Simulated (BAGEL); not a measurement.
# C5H12 (pentane): HF/STO-3G (density fitting with cc-pvqz-jkfit)

What is the vertical singlet–triplet gap of C5H12 (pentane) at HF/STO-3G (density fitting with cc-pvqz-jkfit)? 

Program for the calculation: BAGEL 1.2.2.

4 further runs of the same task are left out: 2 that didn't finish, 2 set aside as unsound or not needed. Runs told in other sessions of the task aren't counted.

## (1) The molecule

C5H12 has 17 atoms, charge 0, and is taken as a singlet. SMILES: `CCCCC`. The shape is that of a PBE0-D4/def2-TZVP optimisation. This is one conformer, not always the lowest.

Bond lengths: C1–C2 1.519 Å, C2–C3 1.521 Å, C3–C4 1.523 Å, C4–C5 1.520 Å, C1–H6 1.092 Å, C1–H7 1.094 Å, C1–H8 1.094 Å, C2–H9 1.095 Å, C2–H10 1.097 Å, C3–H11 1.096 Å, C3–H12 1.098 Å, C4–H13 1.095 Å, C4–H14 1.097 Å, C5–H15 1.092 Å, C5–H16 1.094 Å, C5–H17 1.092 Å. Some angles: C1–C2–C3 112.7°, C2–C3–C4 114.5°, C3–C4–C5 114.1°, C1–C2–H9 109.3°, C1–C2–H10 109.7°, C3–C2–H9 109.9°, C3–C2–H10 109.0°, C2–C1–H6 111.7°, C2–C1–H7 111.1°, C2–C1–H8 111.0°.

## (2) A single-point energy at HF/STO-3G (density fitting with cc-pvqz-jkfit)

File input.json:

```json
{ "bagel": [

{
  "title": "molecule",
  "basis": "sto-3g",
  "df_basis": "cc-pvqz-jkfit",
  "angstrom": true,
  "geometry": [
    { "atom": "C", "xyz": [      -0.346980,       0.370840,       2.362590 ] },
    { "atom": "C", "xyz": [       0.309780,       0.295770,       0.995020 ] },
    { "atom": "C", "xyz": [      -0.427630,      -0.630520,       0.040160 ] },
    { "atom": "C", "xyz": [       0.233280,      -0.789610,      -1.322960 ] },
    { "atom": "C", "xyz": [       0.270320,       0.487360,      -2.147230 ] },
    { "atom": "H", "xyz": [       0.196560,       1.038290,       3.035310 ] },
    { "atom": "H", "xyz": [      -0.388970,      -0.615110,       2.834260 ] },
    { "atom": "H", "xyz": [      -1.373370,       0.740980,       2.285710 ] },
    { "atom": "H", "xyz": [       0.369380,       1.301640,       0.567010 ] },
    { "atom": "H", "xyz": [       1.344910,      -0.050720,       1.101480 ] },
    { "atom": "H", "xyz": [      -0.519460,      -1.617010,       0.509840 ] },
    { "atom": "H", "xyz": [      -1.453670,      -0.264510,      -0.095750 ] },
    { "atom": "H", "xyz": [      -0.300300,      -1.562810,      -1.885630 ] },
    { "atom": "H", "xyz": [       1.253870,      -1.166290,      -1.185190 ] },
    { "atom": "H", "xyz": [       0.870750,       1.264040,      -1.668190 ] },
    { "atom": "H", "xyz": [      -0.736970,       0.890030,      -2.290340 ] },
    { "atom": "H", "xyz": [       0.698480,       0.307610,      -3.136090 ] }
  ]
},

{ "title": "hf", "charge": 0 },

{ "title": "print", "file": "orbitals.molden", "orbitals": true }

]}
```

Launch:

```sh
$ BAGEL_NUM_THREADS=1 BAGEL input.json > input.out
```

The log of the run:

```text
* using 1 threads per process

  ===============================================================
  ===============================================================

  *** Geometry ***

  { "atom" : "C", "xyz" : [     -0.655697,      0.700786,      4.464648 ] },
  { "atom" : "C", "xyz" : [      0.585399,      0.558924,      1.880315 ] },
  { "atom" : "C", "xyz" : [     -0.808104,     -1.191510,      0.075891 ] },
  { "atom" : "C", "xyz" : [      0.440835,     -1.492147,     -2.500032 ] },
  { "atom" : "C", "xyz" : [      0.510831,      0.920977,     -4.057677 ] },
  { "atom" : "H", "xyz" : [      0.371445,      1.962084,      5.735905 ] },
  { "atom" : "H", "xyz" : [     -0.735047,     -1.162389,      5.355975 ] },
  { "atom" : "H", "xyz" : [     -2.595293,      1.400249,      4.319366 ] },
  { "atom" : "H", "xyz" : [      0.698027,      2.459743,      1.071494 ] },
  { "atom" : "H", "xyz" : [      2.541512,     -0.095847,      2.081496 ] },
  { "atom" : "H", "xyz" : [     -0.981637,     -3.055706,      0.963458 ] },
  { "atom" : "H", "xyz" : [     -2.747038,     -0.499851,     -0.180941 ] },
  { "atom" : "H", "xyz" : [     -0.567485,     -2.953283,     -3.563324 ] },
  { "atom" : "H", "xyz" : [      2.369471,     -2.203969,     -2.239685 ] },
  { "atom" : "H", "xyz" : [      1.645479,      2.388689,     -3.152422 ] },
  { "atom" : "H", "xyz" : [     -1.392671,      1.681913,     -4.328115 ] },
  { "atom" : "H", "xyz" : [      1.319936,      0.581299,     -5.926351 ] },

  Number of auxiliary basis functions:     1142

  Since a DF basis is specified, we compute 2- and 3-index integrals:
    o Being stored without compression. Storage requirement is 0.013 GB

  Number of basis functions:       37
  Number of electrons      :       42

    * METHOD: MOLECULE                             2.74

  *** RHF ***

  === Nuclear Repulsion ===
   188.0864607865

      * DIIS with orbital gradients will be used.

  === RHF iteration (sto-3g) ===
      0       -194.01131817          0.00679737           0.13
      1       -194.04127052          0.00172507           0.13
      2       -194.04312890          0.00025882           0.13
      3       -194.04316486          0.00001213           0.12
      4       -194.04316495          0.00000210           0.11
      5       -194.04316495          0.00000025           0.11
      6       -194.04316495          0.00000006           0.11
      7       -194.04316495          0.00000001           0.12
    * SCF iteration converged.

    * Permanent dipole moment:
           (   -0.002797,     0.009072,     0.005865) a.u.

    * METHOD: HF                                   1.28

    * METHOD: PRINT                                0.01

  ===============================================================
```

Run time: 4.5 s. Hardware: 1 thread of Intel Xeon Platinum 8259CL at 2.50GHz (Skylake/Cascade Lake), shared host; peak memory 0.12 GiB.

## (3) The triplet, same level

File calc.json:

```json
{ "bagel" : [

{
  "title" : "molecule",
  "basis" : "sto-3g",
  "df_basis" : "cc-pvqz-jkfit",
  "angstrom" : "true",
  "geometry" : [
    { "atom" : "C", "xyz" : [      -0.346980,       0.370840,       2.362590 ] },
    { "atom" : "C", "xyz" : [       0.309780,       0.295770,       0.995020 ] },
    { "atom" : "C", "xyz" : [      -0.427630,      -0.630520,       0.040160 ] },
    { "atom" : "C", "xyz" : [       0.233280,      -0.789610,      -1.322960 ] },
    { "atom" : "C", "xyz" : [       0.270320,       0.487360,      -2.147230 ] },
    { "atom" : "H", "xyz" : [       0.196560,       1.038290,       3.035310 ] },
    { "atom" : "H", "xyz" : [      -0.388970,      -0.615110,       2.834260 ] },
    { "atom" : "H", "xyz" : [      -1.373370,       0.740980,       2.285710 ] },
    { "atom" : "H", "xyz" : [       0.369380,       1.301640,       0.567010 ] },
    { "atom" : "H", "xyz" : [       1.344910,      -0.050720,       1.101480 ] },
    { "atom" : "H", "xyz" : [      -0.519460,      -1.617010,       0.509840 ] },
    { "atom" : "H", "xyz" : [      -1.453670,      -0.264510,      -0.095750 ] },
    { "atom" : "H", "xyz" : [      -0.300300,      -1.562810,      -1.885630 ] },
    { "atom" : "H", "xyz" : [       1.253870,      -1.166290,      -1.185190 ] },
    { "atom" : "H", "xyz" : [       0.870750,       1.264040,      -1.668190 ] },
    { "atom" : "H", "xyz" : [      -0.736970,       0.890030,      -2.290340 ] },
    { "atom" : "H", "xyz" : [       0.698480,       0.307610,      -3.136090 ] }
  ]
},

{ "title" : "uhf", "nopen" : 2 },

{ "title" : "print", "file" : "orbitals.molden", "orbitals" : "true" }

]}
```

Launch:

```sh
$ BAGEL_NUM_THREADS=1 BAGEL calc.json > calc.out
```

The log of the run:

```text
* using 1 threads per process

  ===============================================================
  ===============================================================

  *** Geometry ***

  { "atom" : "C", "xyz" : [     -0.655697,      0.700786,      4.464648 ] },
  { "atom" : "C", "xyz" : [      0.585399,      0.558924,      1.880315 ] },
  { "atom" : "C", "xyz" : [     -0.808104,     -1.191510,      0.075891 ] },
  { "atom" : "C", "xyz" : [      0.440835,     -1.492147,     -2.500032 ] },
  { "atom" : "C", "xyz" : [      0.510831,      0.920977,     -4.057677 ] },
  { "atom" : "H", "xyz" : [      0.371445,      1.962084,      5.735905 ] },
  { "atom" : "H", "xyz" : [     -0.735047,     -1.162389,      5.355975 ] },
  { "atom" : "H", "xyz" : [     -2.595293,      1.400249,      4.319366 ] },
  { "atom" : "H", "xyz" : [      0.698027,      2.459743,      1.071494 ] },
  { "atom" : "H", "xyz" : [      2.541512,     -0.095847,      2.081496 ] },
  { "atom" : "H", "xyz" : [     -0.981637,     -3.055706,      0.963458 ] },
  { "atom" : "H", "xyz" : [     -2.747038,     -0.499851,     -0.180941 ] },
  { "atom" : "H", "xyz" : [     -0.567485,     -2.953283,     -3.563324 ] },
  { "atom" : "H", "xyz" : [      2.369471,     -2.203969,     -2.239685 ] },
  { "atom" : "H", "xyz" : [      1.645479,      2.388689,     -3.152422 ] },
  { "atom" : "H", "xyz" : [     -1.392671,      1.681913,     -4.328115 ] },
  { "atom" : "H", "xyz" : [      1.319936,      0.581299,     -5.926351 ] },

  Number of auxiliary basis functions:     1142

  Since a DF basis is specified, we compute 2- and 3-index integrals:
    o Being stored without compression. Storage requirement is 0.013 GB

  Number of basis functions:       37
  Number of electrons      :       42

    * METHOD: MOLECULE                             2.46

  *** Open-shell HF ***

  === Nuclear Repulsion ===
   188.0864607865

      * DIIS with orbital gradients will be used.

  === UHF iteration (sto-3g) ===
      0       -193.31296272          0.01505526           0.23
      1       -193.37037624          0.00639014           0.22
      2       -193.38548931          0.00299281           0.22
      3       -193.39471200          0.00232248           0.22
      4       -193.40007256          0.00142210           0.22
      5       -193.40515718          0.00079720           0.22
      6       -193.40726607          0.00057197           0.22
      7       -193.40817934          0.00061505           0.22
      8       -193.40807660          0.00056526           0.22
      9       -193.40755905          0.00048923           0.22
     10       -193.40789380          0.00027856           0.22
     11       -193.40837611          0.00020359           0.22
     12       -193.40856891          0.00012382           0.22
     13       -193.40866479          0.00007687           0.24
     14       -193.40868064          0.00003197           0.24
     15       -193.40868433          0.00001974           0.22
     16       -193.40868510          0.00001220           0.22
     17       -193.40868577          0.00000613           0.22
     18       -193.40868585          0.00000348           0.22
     19       -193.40868586          0.00000219           0.22
     20       -193.40868587          0.00000186           0.22
     21       -193.40868587          0.00000136           0.22
     22       -193.40868587          0.00000065           0.22
     23       -193.40868587          0.00000039           0.22
     24       -193.40868587          0.00000031           0.22
     25       -193.40868587          0.00000027           0.22
     26       -193.40868587          0.00000028           0.22
     27       -193.40868587          0.00000031           0.22
     28       -193.40868587          0.00000023           0.22
     29       -193.40868587          0.00000012           0.22
     30       -193.40868587          0.00000007           0.22
     31       -193.40868587          0.00000004           0.22
     32       -193.40868587          0.00000003           0.22
     33       -193.40868587          0.00000001           0.22
     34       -193.40868587          0.00000001           0.22
    * SCF iteration converged.

    * S^2 (UHF) is 2.0106

    * Permanent dipole moment:
           (    0.050921,     0.079133,     0.090337) a.u.

    * METHOD: UHF                                  7.97

    * METHOD: PRINT                                0.00

  ===============================================================
```

Run time: 11 s. Hardware: 1 thread of Intel Xeon Platinum 8259CL at 2.50GHz (Skylake/Cascade Lake), shared host; peak memory 0.12 GiB.

## (4) Summary of results

At HF/STO-3G (density fitting with cc-pvqz-jkfit):

| quantity | value |
| --- | --- |
| singlet: total energy | -194.04316 Eh |
| singlet: dipole moment | 0.03 D |
| singlet: HOMO energy | -11.12 eV |
| singlet: LUMO energy | 16.06 eV |
| singlet: HOMO–LUMO gap | 27.19 eV |
| triplet: total energy | -193.40869 Eh |
| triplet: dipole moment | 0.33 D |
| triplet: ⟨S²⟩ | 2.011 |
| vertical energy of the triplet above the singlet | 17.265 eV |

What this shows: At this shape the triplet lies 17.27 eV (1666 kJ/mol) above the singlet. In a minimal basis such a difference can be off by several eV, whatever the method.
